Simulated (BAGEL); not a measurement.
**Al2H6 ((H2Al-mu-H)2): RI-MP2/cc-pVTZ (density fitting with cc-pvtz-jkfit, cc-pvtz-ri for correlation)**

What is the energy difference between two shapes of Al2H6 ((H2Al-mu-H)2) at RI-MP2/cc-pVTZ (density fitting with cc-pvtz-jkfit, cc-pvtz-ri for correlation)? 

The calculation is run with BAGEL 1.2.2.

## Step 1: The structure to begin with

The species is Al2H6 (8 atoms), meant as a singlet with charge 0. Geometry: a GFN2-xTB relaxation, a rough one for these elements and not checked as a minimum.

Some angles: Al1–Al5–H4 45.3°, Al1–Al5–H6 149.7°, Al1–Al5–H7 87.6°, Al5–Al1–H8 45.3°, H2–Al1–Al5 150.1°, H3–Al1–Al5 87.5°, H4–Al5–H6 117.4°, H4–Al5–H7 106.0°, H6–Al5–H7 122.7°, H2–Al1–H3 122.4°.

## Step 2: A single-point energy at RI-MP2/cc-pVTZ (density fitting with cc-pvtz-jkfit, cc-pvtz-ri for correlation)

The input, input.json:

```json
{ "bagel": [

{
  "title": "molecule",
  "basis": "cc-pvtz.json",
  "df_basis": "cc-pvtz-jkfit",
  "angstrom": false,
  "geometry": [
    { "atom": "Al", "xyz": [ -0.66559934,  0.95368808, -2.15438227 ] },
    { "atom": "H", "xyz": [ -0.76628394,  3.13314702, -4.12423278 ] },
    { "atom": "H", "xyz": [ -1.97994165, -1.63499104, -2.60171824 ] },
    { "atom": "H", "xyz": [ -1.34939673,  1.73677169,  1.16238944 ] },
    { "atom": "Al", "xyz": [  0.76611387, -0.76656740,  2.19784597 ] },
    { "atom": "H", "xyz": [  2.18541157, -0.37065088,  4.74098270 ] },
    { "atom": "H", "xyz": [ -0.56381869, -3.28986200,  1.49707883 ] },
    { "atom": "H", "xyz": [  2.37351491,  0.23846454, -0.71798254 ] }
  ]
},
{
  "title": "hf"
},
{
  "title": "mp2",
  "ncore": 10,
  "aux_basis": "cc-pvtz-ri"
}

]}
```

The basis set cc-pVTZ is read from a file made from the Basis Set Exchange's data (not shown).

Launch:

```bash
$ BAGEL_NUM_THREADS=1 BAGEL input.json > input.out
```

Output:

```text
* using 1 threads per process

  ===============================================================
  ===============================================================

  *** Geometry ***

  { "atom" : "Al", "xyz" : [     -0.665599,      0.953688,     -2.154382 ] },
  { "atom" : "H", "xyz" : [     -0.766284,      3.133147,     -4.124233 ] },
  { "atom" : "H", "xyz" : [     -1.979942,     -1.634991,     -2.601718 ] },
  { "atom" : "H", "xyz" : [     -1.349397,      1.736772,      1.162389 ] },
  { "atom" : "Al", "xyz" : [      0.766114,     -0.766567,      2.197846 ] },
  { "atom" : "H", "xyz" : [      2.185412,     -0.370651,      4.740983 ] },
  { "atom" : "H", "xyz" : [     -0.563819,     -3.289862,      1.497079 ] },
  { "atom" : "H", "xyz" : [      2.373515,      0.238465,     -0.717983 ] },

  Number of auxiliary basis functions:      422

  Since a DF basis is specified, we compute 2- and 3-index integrals:
    o Being stored without compression. Storage requirement is 0.078 GB

  Number of basis functions:      152
  Number of electrons      :       32

    * METHOD: MOLECULE                             0.29

  *** RHF ***

  === Nuclear Repulsion ===
    78.0245751005

      * DIIS with orbital gradients will be used.

  === RHF iteration (cc-pvtz.json) ===
      0       -487.24765060          0.00825879           0.09
      1       -487.30634754          0.00235012           0.09
      2       -487.31189359          0.00029557           0.10
      3       -487.31198589          0.00004785           0.09
      4       -487.31198874          0.00000809           0.10
      5       -487.31198882          0.00000207           0.11
      6       -487.31198883          0.00000056           0.10
      7       -487.31198883          0.00000009           0.09
      8       -487.31198883          0.00000001           0.09
      9       -487.31198883          0.00000000           0.09
    * SCF iteration converged.

    * Permanent dipole moment:
           (   -0.200546,    -0.377465,    -0.088142) a.u.

    * METHOD: HF                                   1.17

  *** RHF ***

  === Nuclear Repulsion ===
    78.0245751005

      * DIIS with orbital gradients will be used.

  === RHF iteration (cc-pvtz.json) ===
      0       -487.31198883          0.00000000           0.08
    * SCF iteration converged.

    * Permanent dipole moment:
           (   -0.200546,    -0.377465,    -0.088142) a.u.

  === DF-MP2 calculation ===

    * freezing 10 orbitals
  Number of auxiliary basis functions:      424

  Since a DF basis is specified, we compute 2- and 3-index integrals:
    o Being stored without compression. Storage requirement is 0.078 GB

  Number of basis functions:      152
  Number of electrons      :       32

    * 3-index integral transformation done
    * assembly done

      MP2 correlation energy:   -0.2029583976      0.33

      MP2 total energy:       -487.5149472264

    * METHOD: MP2                                  0.53

  ===============================================================
```

Wall time 2.2 s (1 thread of Intel Xeon Platinum 8488C (Sapphire Rapids), shared host); peak memory 0.21 GiB.

## Step 3: The distorted shape, same level

The input, mp2.json:

```json
{ "bagel": [

{
  "title": "molecule",
  "basis": "cc-pvtz.json",
  "df_basis": "cc-pvtz-jkfit",
  "angstrom": false,
  "geometry": [
    { "atom": "Al", "xyz": [    -0.79181981,     0.95173222,    -2.08273330 ] },
    { "atom": "H", "xyz": [    -0.75684854,     3.02829556,    -4.18594368 ] },
    { "atom": "H", "xyz": [    -1.97301391,    -1.67505135,    -2.55989482 ] },
    { "atom": "H", "xyz": [    -1.29189426,     1.72602860,     1.14916135 ] },
    { "atom": "Al", "xyz": [     0.90304720,    -0.78236929,     2.18399806 ] },
    { "atom": "H", "xyz": [     2.20970589,    -0.32398410,     4.67746711 ] },
    { "atom": "H", "xyz": [    -0.54166732,    -3.31363287,     1.53629065 ] },
    { "atom": "H", "xyz": [     2.39072843,     0.26044772,    -0.75958108 ] }
  ]
},

{ "title": "hf" },

{ "title": "mp2", "ncore": 10, "aux_basis": "cc-pvtz-ri" }

]}
```

The basis set cc-pVTZ is read from a file made from the Basis Set Exchange's data (not shown).

Launch:

```bash
$ BAGEL_NUM_THREADS=1 BAGEL mp2.json > mp2.out
```

Output:

```text
* using 1 threads per process

  ===============================================================
  ===============================================================

  *** Geometry ***

  { "atom" : "Al", "xyz" : [     -0.791820,      0.951732,     -2.082733 ] },
  { "atom" : "H", "xyz" : [     -0.756849,      3.028296,     -4.185944 ] },
  { "atom" : "H", "xyz" : [     -1.973014,     -1.675051,     -2.559895 ] },
  { "atom" : "H", "xyz" : [     -1.291894,      1.726029,      1.149161 ] },
  { "atom" : "Al", "xyz" : [      0.903047,     -0.782369,      2.183998 ] },
  { "atom" : "H", "xyz" : [      2.209706,     -0.323984,      4.677467 ] },
  { "atom" : "H", "xyz" : [     -0.541667,     -3.313633,      1.536291 ] },
  { "atom" : "H", "xyz" : [      2.390728,      0.260448,     -0.759581 ] },

  Number of auxiliary basis functions:      422

  Since a DF basis is specified, we compute 2- and 3-index integrals:
    o Being stored without compression. Storage requirement is 0.078 GB

  Number of basis functions:      152
  Number of electrons      :       32

    * METHOD: MOLECULE                             0.26

  *** RHF ***

  === Nuclear Repulsion ===
    78.0109663300

      * DIIS with orbital gradients will be used.

  === RHF iteration (cc-pvtz.json) ===
      0       -487.24561013          0.00825832           0.09
      1       -487.30430540          0.00234933           0.09
      2       -487.30984107          0.00029513           0.09
      3       -487.30993325          0.00004821           0.09
      4       -487.30993616          0.00000816           0.09
      5       -487.30993624          0.00000208           0.08
      6       -487.30993625          0.00000056           0.11
      7       -487.30993625          0.00000009           0.08
      8       -487.30993625          0.00000001           0.10
      9       -487.30993625          0.00000000           0.09
    * SCF iteration converged.

    * Permanent dipole moment:
           (   -0.171636,    -0.392588,    -0.208174) a.u.

    * METHOD: HF                                   1.11

  *** RHF ***

  === Nuclear Repulsion ===
    78.0109663300

      * DIIS with orbital gradients will be used.

  === RHF iteration (cc-pvtz.json) ===
      0       -487.30993625          0.00000000           0.09
    * SCF iteration converged.

    * Permanent dipole moment:
           (   -0.171636,    -0.392588,    -0.208174) a.u.

  === DF-MP2 calculation ===

    * freezing 10 orbitals
  Number of auxiliary basis functions:      424

  Since a DF basis is specified, we compute 2- and 3-index integrals:
    o Being stored without compression. Storage requirement is 0.078 GB

  Number of basis functions:      152
  Number of electrons      :       32

    * 3-index integral transformation done
    * assembly done

      MP2 correlation energy:   -0.2030316716      0.32

      MP2 total energy:       -487.5129679214

    * METHOD: MP2                                  0.52

  ===============================================================
```

Run time: 2.1 s. Hardware: 1 thread of Intel Xeon Platinum 8488C (Sapphire Rapids), shared host; peak memory 0.21 GiB.

## Step 4: What came out

At RI-MP2/cc-pVTZ (density fitting with cc-pvtz-jkfit, cc-pvtz-ri for correlation), 10 core orbitals frozen:

| quantity | value |
| --- | --- |
| first shape: total energy | -487.51495 Eh |
| first shape: correlation energy (10 core orbitals frozen) | -203.0 mEh |
| distorted shape: total energy | -487.51297 Eh |
| distorted shape: correlation energy (10 core orbitals frozen) | -203.0 mEh |
| energy change with the atoms displaced | 0.054 eV |

In words: With the atoms displaced the energy rises by 0.05 eV (1.2 kcal/mol). The first shape isn't relaxed at this level, so the change isn't measured from a minimum.
